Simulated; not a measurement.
**UPBE0/aug-cc-pVDZ run of CH5Si (SMILES C[SiH2])**

What is the vertical doublet–quartet gap of CH5Si at UPBE0/aug-cc-pVDZ? 

The calculation is run with an electronic-structure code.

50 further runs of the same task are left out: 50 set aside as unsound or not needed.

### Step 1. The structure to begin with

CH5Si has 7 atoms, charge 0, and is taken as a doublet. As SMILES, `C[SiH2]`. The coordinates come from a PBE0-D4/def2-TZVP relaxation.

Bond lengths: C1–Si2 1.875 Å, C1–H3 1.094 Å, C1–H4 1.092 Å, C1–H5 1.092 Å, Si2–H6 1.491 Å, Si2–H7 1.490 Å. Angles: C1–Si2–H6 111.8°, C1–Si2–H7 111.8°, Si2–C1–H3 110.5°, Si2–C1–H4 110.8°, Si2–C1–H5 110.8°, H6–Si2–H7 109.5°, H3–C1–H4 108.1°, H3–C1–H5 108.2°, H4–C1–H5 108.3°.

### Step 2. The energy at UPBE0/aug-cc-pVDZ

Contents of in.yaml:

```yaml
crystal:
  periodic: [false, false, false]
  atoms:
    - {symbol: C, position_ang: [-0.122600, -0.803200, 0.095200]}
    - {symbol: Si, position_ang: [0.176200, 1.034800, 0.314000]}
    - {symbol: H, position_ang: [-0.204800, -1.054900, -0.966600]}
    - {symbol: H, position_ang: [0.699200, -1.383300, 0.519500]}
    - {symbol: H, position_ang: [-1.047100, -1.107700, 0.589500]}
    - {symbol: H, position_ang: [-0.951500, 1.846400, -0.225700]}
    - {symbol: H, position_ang: [1.450600, 1.468000, -0.326000]}
basis:
  gaussian:
    orbitals: aug-cc-pVDZ
magnetization:
  spin_polarized: true
  initial_magnetization: 1
hamiltonian:
  xc: pbe0
accuracy: high
output: {orbitals: {seedname: orbitals}}
```

The run is started by

```sh
$ dft run in.yaml --threads 1 --pin off --max-ram 3480MiB --events-out events.jsonl --progress --plain --runs-dir runs
```

The log of the run:

```text
Warning: RAYON_NUM_THREADS=1 ignored (pool sized by the plan → 1); use --threads N
Functional definition: PBE0
  name "PBE0"
  parameter a = 0.25
  parameter kappa = 0.804
  parameter beta = 0.06672455060314922
  exchange = (1 - a)*pbe_x(kappa = kappa, mu = beta*pi^2/3) + a*exact_x
  correlation = pbe_c(beta = beta)
1901 factors; integrals over basis functions are off by at most 3.9e-9 eV
mean field evaluation 1: about -8984.1705 eV, gradient 3.5e1 eV
mean field evaluation 2: about -8981.3309 eV, gradient 3.9e1 eV
mean field evaluation 4: about -8990.0293 eV, gradient 4.0e-1 eV
mean field evaluation 8: about -8990.0661 eV, gradient 1.9e-2 eV
mean field evaluation 16: about -8990.0662 eV, gradient 4.3e-5 eV
mean field -8990.06615365 eV, -330.3788374608 hartree, gradient 2.6e-8 eV, S^2 0.752433; 0 other end points of the search recorded, 0 dependent functions left out
reference -8990.06616098 eV, -330.3788377304 hartree; 13, 12 occupied and 82, 83 virtual orbitals, 1901 factors
Total energy: -8990.06616098 eV, -330.3788377304 hartree
```


### Step 3. The quartet at the same level

Contents of run.yaml:

```yaml
crystal:
  periodic: [false, false, false]
  atoms:
    - {symbol: C, position_ang: [-0.122600, -0.803200, 0.095200]}
    - {symbol: Si, position_ang: [0.176200, 1.034800, 0.314000]}
    - {symbol: H, position_ang: [-0.204800, -1.054900, -0.966600]}
    - {symbol: H, position_ang: [0.699200, -1.383300, 0.519500]}
    - {symbol: H, position_ang: [-1.047100, -1.107700, 0.589500]}
    - {symbol: H, position_ang: [-0.951500, 1.846400, -0.225700]}
    - {symbol: H, position_ang: [1.450600, 1.468000, -0.326000]}
basis:
  gaussian:
    orbitals: aug-cc-pVDZ
magnetization:
  spin_polarized: true
  initial_magnetization: 3
hamiltonian:
  xc: pbe0
accuracy: high
output: {orbitals: {seedname: orbitals}}
```

The run is started by

```sh
$ dft run run.yaml --threads 1 --pin off --max-ram 3480MiB --events-out events.jsonl --progress --plain --runs-dir runs
```

The log of the run (excerpt; [...] marks lines left out):

```text
Warning: RAYON_NUM_THREADS=1 ignored (pool sized by the plan → 1); use --threads N
[... 7 set-up lines as earlier in the session ...]
1901 factors; integrals over basis functions are off by at most 3.9e-9 eV
mean field evaluation 1: about -8973.3386 eV, gradient 4.0e1 eV
mean field evaluation 2: about -8952.7917 eV, gradient 6.2e1 eV
mean field evaluation 4: about -8981.4185 eV, gradient 7.9e0 eV
mean field evaluation 8: about -8982.1092 eV, gradient 3.8e-1 eV
mean field evaluation 16: about -8982.1392 eV, gradient 7.3e-2 eV
mean field evaluation 32: about -8982.1584 eV, gradient 3.8e-1 eV
mean field evaluation 64: about -8982.3075 eV, gradient 7.4e-1 eV
mean field -8982.37405263 eV, -330.0961579622 hartree, gradient 2.4e-8 eV, S^2 3.754188; 7 other end points of the search recorded, 0 dependent functions left out
reference -8982.37405602 eV, -330.0961580870 hartree; 14, 11 occupied and 81, 84 virtual orbitals, 1901 factors
Total energy: -8982.37405602 eV, -330.0961580870 hartree
```


### Step 4. Summary of results

At UPBE0/aug-cc-pVDZ:

```
                                        quantity          value
                           doublet: total energy  -330.37884 Eh
     doublet: HOMO energy (highest over α and β)       -5.91 eV
      doublet: LUMO energy (lowest over α and β)       -2.13 eV
                                   doublet: ⟨S²⟩          0.752
                           quartet: total energy  -330.09616 Eh
     quartet: HOMO energy (highest over α and β)       -2.39 eV
                                   quartet: ⟨S²⟩          3.754
vertical energy of the quartet above the doublet       7.692 eV
```

In words: At this shape the quartet lies 7.69 eV (742 kJ/mol) above the doublet.

Timing: of two timed runs behind this (inputs of 7 atoms), the shorter needed 13 s of wall time and the longer 32 s, on one thread of AMD EPYC 7R43 (Zen 3). The hosts were shared, so the times are rough. The program was a development build.
